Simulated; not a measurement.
# CH6FSi with multiplicity 2: reaction (atom abstraction by a radical), part 2 of 3

Aim: the minimum-energy path and barrier of the reaction (atom abstraction by a radical). The ends are relaxed first, then joined by a nudged elastic band. Meant to form: F2–H9; to break: Si1–F2. The start is a guess near the saddle point, from which both ends are pulled out.

UKS B3LYP-D4/def2-SVP. Earlier steps stand in the parts before.

## (5) Relaxing end B

It starts where the restrained run ended.

Input file input.yaml:

```yaml
crystal:
  periodic: [false, false, false]
  atoms:
    - { symbol: Si, position_ang: [-0.173948, -0.20297, -0.18776] }
    - { symbol: F, position_ang: [0.588503, 0.611477, 2.379436] }
    - { symbol: C, position_ang: [1.688405, -0.10004, -0.461372] }
    - { symbol: H, position_ang: [2.128625, -1.106009, -0.543166] }
    - { symbol: H, position_ang: [1.910178, 0.452612, -1.390897] }
    - { symbol: H, position_ang: [2.157983, 0.424654, 0.382284] }
    - { symbol: H, position_ang: [-0.819939, 1.143444, -0.158381] }
    - { symbol: H, position_ang: [-0.846627, -1.06171, -1.212549] }
    - { symbol: H, position_ang: [0.09322, -0.161457, 2.259105] }
magnetization:
  spin_polarized: true
  initial_magnetization: 1
basis:
  gaussian: { orbitals: def2-SVP }
hamiltonian:
  xc: b3lyp
  dispersion: d4
relax:
  f_tol: 0.03
  max_steps: 50
```

Started as:

```console
dft run input.yaml --threads 2 --pin off --max-ram 3072MiB --backend cpu --events-out ev --progress --plain --runs-dir out
```

Log:

```text
Warning: RAYON_NUM_THREADS=2 ignored (pool sized by the plan → 2); use --threads N
The last accepted step is kept in <dir> (removed where the run ends without a failure and the disk answers)
Engine: dft, aarch64-unknown-linux-gnu
Functional definition: B3LYP
  parameter a0 = 0.2
  parameter ax = 0.72
  parameter ac = 0.81
  exchange = (1 - a0 - ax)*slater_x + ax*b88_x + a0*exact_x
  correlation = (1 - ac)*vwn_rpa_c + ac*lyp_c
806 factors; integrals over basis functions are off by at most 6.2e-4 eV
mean field evaluation 1: about -11717.1667 eV, gradient 3.7e1 eV
mean field evaluation 2: about -11712.8008 eV, gradient 4.7e1 eV
mean field evaluation 4: about -11723.0541 eV, gradient 1.3e0 eV
mean field evaluation 8: about -11723.0663 eV, gradient 1.0e-2 eV
mean field -11723.06628153 eV, -430.8147396666 hartree, gradient 3.8e-5 eV, S^2 0.751387; 0 other end points of the search recorded, 0 dependent functions left out
the calculation of the forces begins
reference -11723.06650670 eV, -430.8147479415 hartree; 18, 17 occupied and 58, 59 virtual orbitals, 806 factors
relax step   1: F+E_penalty+E_count = -11723.27321055 eV  Δ(F+E_penalty+E_count) = +0.000e0 eV  max|allowed force component| = 4.603e-1 eV/Å  Δτ_max = 0.0000 Å  (25 SCF iters, accepted)
these checks for a lower state are left out or cut short: starts, cluster_reference, orbital_swaps, neighbouring_geometries, increment
806 factors; integrals over basis functions are off by at most 5.0e-4 eV
mean field evaluation 16: about -11722.9164 eV, gradient 5.5e0 eV
mean field -11723.10412642 eV, -430.8161304407 hartree, gradient 2.3e-5 eV, S^2 0.751402; 0 other end points of the search recorded, 0 dependent functions left out
the calculation of the forces begins
reference -11723.10435143 eV, -430.8161387094 hartree; 18, 17 occupied and 58, 59 virtual orbitals, 806 factors
relax step   2: F+E_penalty+E_count = -11723.30548662 eV  Δ(F+E_penalty+E_count) = -3.228e-2 eV  max|allowed force component| = 6.175e-1 eV/Å  Δτ_max = 0.1950 Å  (28 SCF iters, accepted)
these checks for a lower state are left out or cut short: starts, cluster_reference, orbital_swaps, neighbouring_geometries, increment
806 factors; integrals over basis functions are off by at most 4.8e-4 eV
mean field -11723.10282212 eV, -430.8160825084 hartree, gradient 1.1e-5 eV, S^2 0.751396; 0 other end points of the search recorded, 0 dependent functions left out
the calculation of the forces begins
reference -11723.10304613 eV, -430.8160907405 hartree; 18, 17 occupied and 58, 59 virtual orbitals, 806 factors
relax step   3: F+E_penalty+E_count = -11723.30320781 eV  Δ(F+E_penalty+E_count) = +2.279e-3 eV  max|allowed force component| = 6.585e-1 eV/Å  Δτ_max = 0.1081 Å  (28 SCF iters, rejected (line search))
these checks for a lower state are left out or cut short: starts, cluster_reference, orbital_swaps, neighbouring_geometries, increment
806 factors; integrals over basis functions are off by at most 4.7e-4 eV
mean field evaluation 32: about -11723.1093 eV, gradient 3.4e-2 eV
mean field -11723.10931506 eV, -430.8163211194 hartree, gradient 3.5e-5 eV, S^2 0.751405; 0 other end points of the search recorded, 0 dependent functions left out
the calculation of the forces begins
reference -11723.10953943 eV, -430.8163293649 hartree; 18, 17 occupied and 58, 59 virtual orbitals, 806 factors
relax step   4: F+E_penalty+E_count = -11723.31069601 eV  Δ(F+E_penalty+E_count) = -5.209e-3 eV  max|allowed force component| = 4.184e-1 eV/Å  Δτ_max = 0.0540 Å  (26 SCF iters, accepted)
these checks for a lower state are left out or cut short: starts, cluster_reference, orbital_swaps, neighbouring_geometries, increment
806 factors; integrals over basis functions are off by at most 4.2e-4 eV
mean field -11723.10972844 eV, -430.8163363109 hartree, gradient 2.1e-5 eV, S^2 0.751416; 0 other end points of the search recorded, 0 dependent functions left out
the calculation of the forces begins
reference -11723.10995273 eV, -430.8163445536 hartree; 18, 17 occupied and 58, 59 virtual orbitals, 806 factors
relax step   5: F+E_penalty+E_count = -11723.31082693 eV  Δ(F+E_penalty+E_count) = -1.309e-4 eV  max|allowed force component| = 3.819e-1 eV/Å  Δτ_max = 0.0983 Å  (28 SCF iters, accepted)
these checks for a lower state are left out or cut short: starts, cluster_reference, orbital_swaps, neighbouring_geometries, increment
806 factors; integrals over basis functions are off by at most 4.0e-4 eV
mean field -11723.06250921 eV, -430.8146010363 hartree, gradient 2.1e-5 eV, S^2 0.751268; 0 other end points of the search recorded, 0 dependent functions left out
the calculation of the forces begins
reference -11723.06273101 eV, -430.8146091873 hartree; 18, 17 occupied and 58, 59 virtual orbitals, 806 factors
relax step   6: F+E_penalty+E_count = -11723.26398923 eV  Δ(F+E_penalty+E_count) = +4.684e-2 eV  max|allowed force component| = 5.697e-1 eV/Å  Δτ_max = 0.0814 Å  (28 SCF iters, rejected (line search))
these checks for a lower state are left out or cut short: starts, cluster_reference, orbital_swaps, neighbouring_geometries, increment
806 factors; integrals over basis functions are off by at most 4.2e-4 eV
mean field -11723.11293987 eV, -430.8164543288 hartree, gradient 2.8e-5 eV, S^2 0.751403; 0 other end points of the search recorded, 0 dependent functions left out
the calculation of the forces begins
reference -11723.11316364 eV, -430.8164625521 hartree; 18, 17 occupied and 58, 59 virtual orbitals, 806 factors
relax step   7: F+E_penalty+E_count = -11723.31406035 eV  Δ(F+E_penalty+E_count) = -3.233e-3 eV  max|allowed force component| = 1.892e-1 eV/Å  Δτ_max = 0.0288 Å  (26 SCF iters, accepted)
these checks for a lower state are left out or cut short: starts, cluster_reference, orbital_swaps, neighbouring_geometries, increment
806 factors; integrals over basis functions are off by at most 4.2e-4 eV
mean field -11723.11474803 eV, -430.8165207775 hartree, gradient 3.1e-5 eV, S^2 0.751414; 0 other end points of the search recorded, 0 dependent functions left out
the calculation of the forces begins
reference -11723.11497151 eV, -430.8165289903 hartree; 18, 17 occupied and 58, 59 virtual orbitals, 806 factors
relax step   8: F+E_penalty+E_count = -11723.31514437 eV  Δ(F+E_penalty+E_count) = -1.084e-3 eV  max|allowed force component| = 5.434e-2 eV/Å  Δτ_max = 0.0342 Å  (26 SCF iters, accepted)
these checks for a lower state are left out or cut short: starts, cluster_reference, orbital_swaps, neighbouring_geometries, increment
806 factors; integrals over basis functions are off by at most 4.1e-4 eV
mean field -11723.10484856 eV, -430.8161569786 hartree, gradient 3.1e-5 eV, S^2 0.751328; 0 other end points of the search recorded, 0 dependent functions left out
the calculation of the forces begins
reference -11723.10507101 eV, -430.8161651535 hartree; 18, 17 occupied and 58, 59 virtual orbitals, 806 factors
relax step   9: F+E_penalty+E_count = -11723.30598909 eV  Δ(F+E_penalty+E_count) = +9.155e-3 eV  max|allowed force component| = 4.912e-1 eV/Å  Δτ_max = 0.0410 Å  (28 SCF iters, rejected (line search))
these checks for a lower state are left out or cut short: starts, cluster_reference, orbital_swaps, neighbouring_geometries, increment
806 factors; integrals over basis functions are off by at most 4.2e-4 eV
mean field evaluation 64: about -11723.1103 eV, gradient 4.2e-1 eV
mean field -11723.11451486 eV, -430.8165122087 hartree, gradient 1.0e-5 eV, S^2 0.751407; 0 other end points of the search recorded, 0 dependent functions left out
the calculation of the forces begins
reference -11723.11473838 eV, -430.8165204229 hartree; 18, 17 occupied and 58, 59 virtual orbitals, 806 factors
relax step  10: F+E_penalty+E_count = -11723.31530250 eV  Δ(F+E_penalty+E_count) = -1.581e-4 eV  max|allowed force component| = 1.179e-2 eV/Å  Δτ_max = 0.0118 Å  (25 SCF iters, accepted)
806 factors; integrals over basis functions are off by at most 4.2e-4 eV
mean field -11723.11451486 eV, -430.8165122087 hartree, gradient 1.0e-5 eV, S^2 0.751407; 1 other end points of the search recorded, 0 dependent functions left out
the calculation of the forces begins
reference -11723.11473838 eV, -430.8165204229 hartree; 18, 17 occupied and 58, 59 virtual orbitals, 806 factors
Total energy: -11723.31552602 eV, -430.8238992325 hartree
Atom 0 at    -0.213766    -0.196805    -0.284131 Å, force     0.003901    -0.000631     0.011597 eV/Å
Atom 1 at     0.708713     0.580084     2.590453 Å, force     0.006557     0.010853     0.008053 eV/Å
Atom 2 at     1.660524    -0.096231    -0.461585 Å, force    -0.011792     0.005043    -0.009708 eV/Å
Atom 3 at     2.109048    -1.100125    -0.514165 Å, force     0.002607    -0.007580    -0.002834 eV/Å
Atom 4 at     1.939859     0.456975    -1.375030 Å, force    -0.003085    -0.004590     0.000971 eV/Å
Atom 5 at     2.074853     0.428221     0.411744 Å, force    -0.000358     0.004760     0.009630 eV/Å
Atom 6 at    -0.865367     1.146382    -0.296635 Å, force     0.002397    -0.002709    -0.003572 eV/Å
Atom 7 at    -0.861994    -1.100557    -1.282641 Å, force     0.004009     0.003913    -0.004778 eV/Å
Atom 8 at     0.174529    -0.117944     2.278689 Å, force    -0.004236    -0.009059    -0.009358 eV/Å
Dipole moment:    -0.018377    -0.229768    -0.179813 e Å
```

Wall time 22 s (2 threads of Arm Neoverse V1, shared host); peak memory 0.18 GiB.

The steps of the relaxation:

```tsv
step	energy from step 1 (eV)	largest force component (eV/Å)
1	0.0000	0.4603
2	-0.0323	0.6175
3x	-0.0300	0.6585
4	-0.0375	0.4184
5	-0.0376	0.3819
6x	0.0092	0.5697
7	-0.0408	0.1892
8	-0.0419	0.0543
9x	-0.0328	0.4912
10	-0.0421	0.0118
```

Step 1 is the start. 3 steps were tried and not accepted (marked x).

After: Bond lengths: Si1–C3 1.885 Å, C3–H4 1.101 Å, C3–H5 1.104 Å, C3–H6 1.100 Å, Si1–H7 1.493 Å, Si1–H8 1.495 Å, F2–H9 0.933 Å. Angles: Si1–C3–H4 111.2°, Si1–C3–H5 110.9°, Si1–C3–H6 109.0°, H4–C3–H5 108.3°, H4–C3–H6 108.6°, H5–C3–H6 108.8°, C3–Si1–H7 112.7°, C3–Si1–H8 113.6°, H7–Si1–H8 110.4°.

## (6) The band

crystal.atoms is end A as relaxed above, and neb.final_atoms is end B, turned to lie on A. With 7 inner images the band has 9 in all. The start path is listed, through a guess of the saddle.

Input file input.yaml:

```yaml
crystal:
  periodic: [false, false, false]
  atoms:
    - { symbol: Si, position_ang: [-0.010914, 0.023633, -0.161189] }
    - { symbol: F, position_ang: [-0.097817, -0.210011, 1.454034] }
    - { symbol: C, position_ang: [1.780745, 0.003212, -0.686654] }
    - { symbol: H, position_ang: [2.25373, -0.962404, -0.446703] }
    - { symbol: H, position_ang: [1.860243, 0.161106, -1.775343] }
    - { symbol: H, position_ang: [2.350525, 0.800978, -0.183954] }
    - { symbol: H, position_ang: [-0.647221, 1.337087, -0.45959] }
    - { symbol: H, position_ang: [-0.777069, -1.074595, -0.813919] }
    - { symbol: H, position_ang: [0.014178, -0.079004, 4.140018] }
magnetization:
  spin_polarized: true
  initial_magnetization: 1
basis:
  gaussian: { orbitals: def2-SVP }
hamiltonian:
  xc: b3lyp
  dispersion: d4
neb:
  order_check: false
  images: 7
  f_tol: 0.05
  max_iterations: 60
  final_atoms:
    - { symbol: Si, position_ang: [-0.21473064, -0.22913987, -0.26423238] }
    - { symbol: F, position_ang: [0.7319046, 0.64003835, 2.57586764] }
    - { symbol: C, position_ang: [1.6537769, -0.08917752, -0.47317775] }
    - { symbol: H, position_ang: [2.12519518, -1.08329979, -0.50821088] }
    - { symbol: H, position_ang: [1.90619656, 0.44762799, -1.40407562] }
    - { symbol: H, position_ang: [2.06853761, 0.4662815, 0.38055569] }
    - { symbol: H, position_ang: [-0.89818226, 1.09771736, -0.29937933] }
    - { symbol: H, position_ang: [-0.85615594, -1.17224873, -1.23020791] }
    - { symbol: H, position_ang: [0.209858, -0.0777973, 2.28956055] }
  initial_path:
    images:
      - { positions_ang: [[-0.010914, 0.023633, -0.161189], [-0.097817, -0.210011, 1.454034], [1.780745, 0.003212, -0.686654], [2.25373, -0.962404, -0.446703], [1.860243, 0.161106, -1.775343], [2.350525, 0.800978, -0.183954], [-0.647221, 1.337087, -0.45959], [-0.777069, -1.074595, -0.813919], [0.014178, -0.079004, 4.140018]] }
      - { positions_ang: [[-0.00816838, 0.01770353, -0.1209995], [-0.07361057, -0.15865818, 1.55041629], [1.7765154, 0.00299151, -0.6705183], [2.21832953, -0.98267231, -0.52319653], [1.84833782, 0.25391603, -1.73055367], [2.36667933, 0.73062264, -0.10970665], [-0.65740381, 1.30085487, -0.46571835], [-0.75448933, -1.10360477, -0.7329266], [0.01021001, -0.06115132, 3.86990332]] }
      - { positions_ang: [[-0.00542276, 0.01177406, -0.08081], [-0.04940414, -0.10730537, 1.64679857], [1.77228581, 0.00277102, -0.6543826], [2.18292906, -1.00294061, -0.59969006], [1.83643263, 0.34672607, -1.68576434], [2.38283366, 0.66026728, -0.0354593], [-0.66758662, 1.26462273, -0.47184669], [-0.73190966, -1.13261453, -0.65193421], [0.00624202, -0.04329864, 3.59978864]] }
      - { positions_ang: [[-0.00267714, 0.00584458, -0.0406205], [-0.02519771, -0.05595255, 1.74318086], [1.76805621, 0.00255052, -0.6382469], [2.14752859, -1.02320892, -0.6761836], [1.82452745, 0.4395361, -1.64097501], [2.39898799, 0.58991192, 0.03878805], [-0.67776943, 1.2283906, -0.47797504], [-0.70932999, -1.1616243, -0.57094181], [0.00227404, -0.02544596, 3.32967396]] }
      - { positions_ang: [[6.848e-05, -8.489e-05, -0.00043101], [-0.00099128, -0.00459974, 1.83956315], [1.76382662, 0.00233003, -0.6221112], [2.11212812, -1.04347722, -0.75267713], [1.81262226, 0.53234613, -1.59618568], [2.41514232, 0.51955656, 0.11303539], [-0.68795224, 1.19215846, -0.48410338], [-0.68675033, -1.19063406, -0.48994942], [-0.00169395, -0.00759328, 3.05955927]] }
      - { positions_ang: [[-0.0536313, -0.05734863, -0.06638135], [0.18223269, 0.15655979, 2.02363927], [1.73631419, -0.02054686, -0.58487784], [2.11539489, -1.05343287, -0.69156057], [1.83601584, 0.5111666, -1.54815817], [2.32849114, 0.50623779, 0.17991547], [-0.74050975, 1.16854819, -0.43792237], [-0.72910173, -1.18603773, -0.67501404], [0.05119404, -0.02514428, 2.86705959]] }
      - { positions_ang: [[-0.10733108, -0.11461238, -0.13233169], [0.36545666, 0.31771931, 2.20771539], [1.70880176, -0.04342374, -0.54764448], [2.11866165, -1.06338851, -0.63044401], [1.85940941, 0.48998706, -1.50013065], [2.24183996, 0.49291903, 0.24679554], [-0.79306725, 1.14493791, -0.39174136], [-0.77145313, -1.18144139, -0.86007866], [0.10408202, -0.04269529, 2.67455991]] }
      - { positions_ang: [[-0.16103086, -0.17187612, -0.19828204], [0.54868063, 0.47887883, 2.39179152], [1.68128933, -0.06630063, -0.51041111], [2.12192842, -1.07334415, -0.56932744], [1.88280299, 0.46880752, -1.45210314], [2.15518878, 0.47960026, 0.31367562], [-0.84562476, 1.12132764, -0.34556034], [-0.81380454, -1.17684506, -1.04514328], [0.15697001, -0.06024629, 2.48206023]] }
      - { positions_ang: [[-0.21473064, -0.22913987, -0.26423238], [0.7319046, 0.64003835, 2.57586764], [1.6537769, -0.08917752, -0.47317775], [2.12519518, -1.08329979, -0.50821088], [1.90619656, 0.44762799, -1.40407562], [2.06853761, 0.4662815, 0.38055569], [-0.89818226, 1.09771736, -0.29937933], [-0.85615594, -1.17224873, -1.23020791], [0.209858, -0.0777973, 2.28956055]] }
```

Started as:

```console
dft run input.yaml --threads 2 --pin off --max-ram 3072MiB --backend cpu --events-out ev --progress --plain --runs-dir out
```

Log, cut to the lines that bear on the results:

```text
Warning: RAYON_NUM_THREADS=2 ignored (pool sized by the plan → 2); use --threads N
[...]
[... 1 set-up line as earlier in the session ...]
[...]
799 factors; integrals over basis functions are off by at most 4.2e-4 eV
[...]
mean field -11723.60273319 eV, -430.8344539014 hartree, gradient 3.1e-5 eV, S^2 0.750023; 0 other end points of the search recorded, 0 dependent functions left out
[...]
reference -11723.60302010 eV, -430.8344644453 hartree; 18, 17 occupied and 58, 59 virtual orbitals, 799 factors
[...]
Atom 5 at     2.272480     0.805481    -0.022992 Å, force     0.001366     0.000452    -0.001542 eV/Å
Atom 6 at    -0.727918     1.324352    -0.389737 Å, force     0.000615     0.000459    -0.001295 eV/Å
Atom 7 at    -0.830903    -1.096760    -0.770466 Å, force     0.002161     0.002477     0.002557 eV/Å
Atom 8 at     0.272931    -0.114735     2.976568 Å, force    -0.003201    -0.003551    -0.000365 eV/Å
Dipole moment:     0.175468     0.015182    -0.085446 e Å
this run last wrote the band of iteration 19 to <dir>
```

Run time: 4.2 min. Hardware: 2 threads of Arm Neoverse V1, shared host; peak memory 0.2 GiB.

## (7) What the band shows

The 7 inner images lie between the fixed ends 0 and 8. Energy is taken from image 0, and the path length is the program's own coordinate along the band.

```tsv
image	path (Å)	energy (eV)	F2–H9 (Å)	Si1–F2 (Å)	band force (eV/Å)
0	0.000	0.0000	2.69	1.63	-
1	0.650	-0.0015	2.74	1.63	0.002
2	1.299	0.0745	2.03	1.64	0.009
3*	1.947	1.6086	1.13	2.00	0.006
4	2.583	0.8255	0.93	2.62	0.023
5	3.219	0.6482	0.93	2.98	0.017
6	3.855	0.5617	0.93	3.17	0.014
7	4.492	0.5016	0.93	3.19	0.009
8	5.129	0.4770	0.93	3.12	-
```

The star marks the climbing image.

image, energy (eV) and a bar:
```
        0      0.000 
        1     -0.001 
        2      0.075 #
        3      1.609 ##############################
        4      0.826 ###############
        5      0.648 ############
        6      0.562 ##########
        7      0.502 #########
        8      0.477 #########
```

How the highest energy settled:

```tsv
iteration	highest image above image 0 (eV)	largest band force (eV/Å)
1	6.0909	34.545
3	1.8202	1.328
5	1.7581	11.560
7	1.1467	1.441
9	1.2691	2.548
11	1.6083	0.514
13	1.6101	0.074
15	1.6091	0.057
17	1.6088	0.052
19	1.6086	0.023
```

Positions of all images (Å):

```xyz
9
image=0 dE=0.0000
Si   -0.011    0.024   -0.161
F    -0.098   -0.210    1.454
C     1.781    0.003   -0.687
H     2.254   -0.962   -0.447
H     1.860    0.161   -1.775
H     2.351    0.801   -0.184
H    -0.647    1.337   -0.460
H    -0.777   -1.075   -0.814
H     0.014   -0.079    4.140
9
image=1 dE=-0.0015
Si   -0.079   -0.007   -0.214
F    -0.303   -0.340    1.370
C     1.752    0.001   -0.585
H     2.205   -0.979   -0.364
H     1.924    0.224   -1.651
H     2.274    0.765    0.012
H    -0.692    1.324   -0.483
H    -0.785   -1.060   -0.996
H     0.430    0.073    3.977
9
image=2 dE=0.0745
Si   -0.069    0.017   -0.122
F    -0.211   -0.227    1.491
C     1.747    0.009   -0.556
H     2.208   -0.956   -0.292
H     1.895    0.176   -1.636
H     2.280    0.804   -0.011
H    -0.708    1.327   -0.428
H    -0.807   -1.083   -0.803
H     0.391   -0.069    3.424
9
image=3 dE=1.6086
Si   -0.084    0.011   -0.103
F    -0.003   -0.157    1.884
C     1.738    0.008   -0.564
H     2.205   -0.954   -0.300
H     1.883    0.172   -1.645
H     2.272    0.805   -0.023
H    -0.728    1.324   -0.390
H    -0.831   -1.097   -0.770
H     0.273   -0.115    2.977
9
image=4 dE=0.8255
Si   -0.148   -0.023   -0.273
F     0.067   -0.181    2.334
C     1.718    0.004   -0.602
H     2.186   -0.947   -0.303
H     1.928    0.165   -1.673
H     2.207    0.813   -0.035
H    -0.763    1.309   -0.558
H    -0.834   -1.117   -1.023
H     0.365   -0.024    3.199
9
image=5 dE=0.6482
Si   -0.206   -0.076   -0.354
F     0.527   -0.272    2.525
C     1.673    0.000   -0.585
H     2.152   -0.942   -0.273
H     1.928    0.179   -1.644
H     2.106    0.814    0.017
H    -0.821    1.257   -0.658
H    -0.818   -1.124   -1.232
H     0.187    0.163    3.269
9
image=6 dE=0.5617
Si   -0.227   -0.143   -0.338
F     0.901   -0.003    2.621
C     1.645   -0.014   -0.541
H     2.139   -0.957   -0.261
H     1.907    0.217   -1.588
H     2.043    0.782    0.107
H    -0.888    1.181   -0.585
H    -0.821   -1.169   -1.255
H     0.026    0.105    2.906
9
image=7 dE=0.5016
Si   -0.223   -0.160   -0.287
F     0.889    0.322    2.666
C     1.646   -0.039   -0.494
H     2.131   -1.005   -0.288
H     1.903    0.263   -1.525
H     2.048    0.703    0.210
H    -0.896    1.163   -0.466
H    -0.847   -1.178   -1.190
H     0.075   -0.069    2.441
9
image=8 dE=0.4770
Si   -0.215   -0.229   -0.264
F     0.732    0.640    2.576
C     1.654   -0.089   -0.473
H     2.125   -1.083   -0.508
H     1.906    0.448   -1.404
H     2.069    0.466    0.381
H    -0.898    1.098   -0.299
H    -0.856   -1.172   -1.230
H     0.210   -0.078    2.290
```

[end of part 2 of 3]
